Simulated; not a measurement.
A set of related cells and their volume per atom.

Cell A: Si (P6₃/mmc), 4 atoms in the cell; this is a structure built by hand that this text hasn't matched to a measured one, k-point mesh 12×12×6 on the run's own vectors.
```yaml
crystal:
  lattice:
    - [3.85136, 0.00000, 0.00000]
    - [-1.92568, 3.33537, 0.00000]
    - [0.00000, 0.00000, 6.36550]
  atoms:
    - { symbol: Si, position: [0.33333, 0.66667, 0.06294] }
    - { symbol: Si, position: [0.66667, 0.33333, 0.56294] }
    - { symbol: Si, position: [0.66667, 0.33333, 0.93706] }
    - { symbol: Si, position: [0.33333, 0.66667, 0.43706] }
```

Cell B: Ge (P6₃/mmc), 4 atoms in the cell; this is a structure built by hand that this text hasn't matched to a measured one, k-point mesh 12×12×6 on the run's own vectors.
```
Ge
1.0
    4.05759     0.00000     0.00000
   -2.02879     3.51397     0.00000
    0.00000     0.00000     6.69258
Ge
4
Cartesian
  0.00000   2.34265   0.42029
  2.02879   1.17132   3.76658
  2.02879   1.17132   6.27230
  0.00000   2.34265   2.92601
```

Plane-wave PAW calculations with the program, its default PAW set. Each column's cells are at rest at that level. No structure search was made; lower ones may exist. The meshes named are those of the closing points.

Values (Å³):

```tsv
cell	PBE
A	20.44
B	23.86
```

With PBE the value of B exceeds that of A by 3.42 Å³.
